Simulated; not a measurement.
# Molecular dynamics of CH3F + H4N, charge +1

Input:

```yaml
crystal:
  periodic: [false, false, false]
  atoms:
    - { symbol: "N", position_ang: [-0.075911, 0.035563, -1.966607] }
    - { symbol: H, position_ang: [-0.322428, -0.842309, -2.385722] }
    - { symbol: H, position_ang: [-0.419277, 0.055809, -0.987942] }
    - { symbol: H, position_ang: [-0.418793, 0.871723, -2.402457] }
    - { symbol: H, position_ang: [0.927095, 0.094951, -1.846323] }
    - { symbol: C, position_ang: [0.099134, -0.057226, 2.044165] }
    - { symbol: F, position_ang: [-0.314382, -0.005388, 0.68228] }
    - { symbol: H, position_ang: [0.898089, 0.646605, 2.239086] }
    - { symbol: H, position_ang: [0.388847, -1.088156, 2.138525] }
    - { symbol: H, position_ang: [-0.862433, 0.299972, 2.555124] }
total_charge: 1
magnetization:
  spin_polarized: true
basis:
  gaussian: { orbitals: def2-SVP }
hamiltonian:
  xc: { name: BHLYP }
md:
  timestep: 2.0
  n_steps: 40
  ensemble: nve
  temperature: 2000.0
  initial_velocities: maxwell_boltzmann
  seed: 35227
```

Launched with:

```bash
$ dft run input.yaml --threads 2 --pin off --max-ram 3072MiB --backend cpu --events-out ev --progress --plain --runs-dir out
```

It goes on from the last frame of an earlier run, with new velocities.

Output, in part (one step line in 2, the closing report, with atoms numbered from 0; the dipole of an ion depends on the origin):

```
md step     0: t =     0.00 fs  T =  2000.0 K  F+E_penalty+E_count = -5344.33977985 eV  E_kin = 2.068160 eV  conserved = -5342.27161987 eV  (25 SCF iters)
md step     2: t =     4.00 fs  T =  1463.2 K  F+E_penalty+E_count = -5342.63667291 eV  E_kin = 1.513115 eV  conserved = -5341.12355748 eV  (31 SCF iters)
md step     4: t =     8.00 fs  T =  1167.0 K  F+E_penalty+E_count = -5341.91206000 eV  E_kin = 1.206752 eV  conserved = -5340.70530821 eV  (33 SCF iters)
md step     6: t =    12.00 fs  T =  2238.4 K  F+E_penalty+E_count = -5341.81665270 eV  E_kin = 2.314720 eV  conserved = -5339.50193244 eV  (31 SCF iters)
md step     8: t =    16.00 fs  T =  2378.2 K  F+E_penalty+E_count = -5339.67492026 eV  E_kin = 2.459210 eV  conserved = -5337.21571020 eV  (101 SCF iters)
md step    10: t =    20.00 fs  T =  1927.7 K  F+E_penalty+E_count = -5338.71235830 eV  E_kin = 1.993428 eV  conserved = -5336.71893034 eV  (32 SCF iters)
md step    12: t =    24.00 fs  T =   949.8 K  F+E_penalty+E_count = -5337.47793464 eV  E_kin = 0.982165 eV  conserved = -5336.49576951 eV  (34 SCF iters)
md step    14: t =    28.00 fs  T =   741.9 K  F+E_penalty+E_count = -5337.28928635 eV  E_kin = 0.767219 eV  conserved = -5336.52206754 eV  (70 SCF iters)
md step    16: t =    32.00 fs  T =   685.6 K  F+E_penalty+E_count = -5337.79291419 eV  E_kin = 0.708989 eV  conserved = -5337.08392555 eV  (32 SCF iters)
md step    18: t =    36.00 fs  T =   969.1 K  F+E_penalty+E_count = -5338.07325884 eV  E_kin = 1.002095 eV  conserved = -5337.07116422 eV  (33 SCF iters)
md step    20: t =    40.00 fs  T =   918.4 K  F+E_penalty+E_count = -5338.51485859 eV  E_kin = 0.949735 eV  conserved = -5337.56512300 eV  (33 SCF iters)
md step    22: t =    44.00 fs  T =   999.9 K  F+E_penalty+E_count = -5338.10910478 eV  E_kin = 1.034010 eV  conserved = -5337.07509513 eV  (33 SCF iters)
md step    24: t =    48.00 fs  T =   666.8 K  F+E_penalty+E_count = -5337.53151379 eV  E_kin = 0.689556 eV  conserved = -5336.84195767 eV  (35 SCF iters)
md step    26: t =    52.00 fs  T =   668.7 K  F+E_penalty+E_count = -5336.83882217 eV  E_kin = 0.691530 eV  conserved = -5336.14729221 eV  (32 SCF iters)
md step    28: t =    56.00 fs  T =  1218.7 K  F+E_penalty+E_count = -5336.75054316 eV  E_kin = 1.260248 eV  conserved = -5335.49029510 eV  (37 SCF iters)
md step    30: t =    60.00 fs  T =  1329.2 K  F+E_penalty+E_count = -5336.59542423 eV  E_kin = 1.374457 eV  conserved = -5335.22096756 eV  (38 SCF iters)
md step    32: t =    64.00 fs  T =  1013.1 K  F+E_penalty+E_count = -5335.86229193 eV  E_kin = 1.047604 eV  conserved = -5334.81468820 eV  (40 SCF iters)
md step    34: t =    68.00 fs  T =  1605.3 K  F+E_penalty+E_count = -5335.17006368 eV  E_kin = 1.660038 eV  conserved = -5333.51002522 eV  (50 SCF iters)
md step    36: t =    72.00 fs  T =   574.5 K  F+E_penalty+E_count = -5333.76769074 eV  E_kin = 0.594088 eV  conserved = -5333.17360248 eV  (58 SCF iters)
md step    38: t =    76.00 fs  T =  3902.0 K  F+E_penalty+E_count = -5337.31844151 eV  E_kin = 4.034948 eV  conserved = -5333.28349350 eV  (34 SCF iters)
md step    40: t =    80.00 fs  T =  1678.0 K  F+E_penalty+E_count = -5338.08249487 eV  E_kin = 1.735143 eV  conserved = -5336.34735129 eV  (85 SCF iters)
Total energy: -5338.08270403 eV, -196.1709210907 hartree
Atom 0 at    -0.248275    -0.106799    -1.881330 Å, force     0.639627    -0.649076     1.878877 eV/Å
Atom 1 at    -0.863897     0.557529    -2.285461 Å, force    -1.591637     1.007168     0.191970 eV/Å
Atom 2 at    -0.145546    -0.388471    -0.835593 Å, force    -0.489666     0.642481    -1.132572 eV/Å
Atom 3 at     1.256141     1.940718    -5.090715 Å, force    -0.004116    -0.007614     0.010526 eV/Å
Atom 4 at     0.451341    -0.309035    -2.551510 Å, force     1.437719    -0.908852    -0.775002 eV/Å
Atom 5 at    -0.053321    -0.042960     2.108529 Å, force     0.584370     6.628813    -2.611489 eV/Å
Atom 6 at    -0.119885    -0.001228     0.723634 Å, force     0.214679     0.229556    -0.785677 eV/Å
Atom 7 at    -0.270929     0.936759     2.529872 Å, force    -1.025361    -0.069115    -0.239497 eV/Å
Atom 8 at     0.868274    -0.177401     2.429961 Å, force     5.186950    -1.020767     0.864907 eV/Å
Atom 9 at    -0.558335    -0.791663     2.382377 Å, force    -4.952565    -5.852595     2.597957 eV/Å
Dipole moment:    -0.038611    -0.068578    -1.172120 e Å
```

The run went to its last step. The conserved energy changed by up to 910 meV per atom, so the integration failed: the time step of 2 fs is too long for the fastest motions that this run met, and the later frames carry no physical meaning.

Parted: N1–H4 1.00 → 4.09 Å. It ends as CH3F + H + H3N (total charge +1). Pairs count as bonded within 1.25 times the sum of covalent radii (0.12 Å more for H–H).

Last frame:

```xyz
10
Properties=species:S:1:pos:R:3
N -0.248 -0.107 -1.881
H -0.864 0.557 -2.285
H -0.145 -0.389 -0.836
H 1.256 1.941 -5.091
H 0.451 -0.309 -2.551
C -0.053 -0.043 2.108
F -0.120 -0.001 0.724
H -0.271 0.937 2.530
H 0.868 -0.177 2.430
H -0.558 -0.792 2.382
```

Run time: 2.2 min on 2 threads of Arm Neoverse N1, on a shared host, peak memory 0.18 GiB.
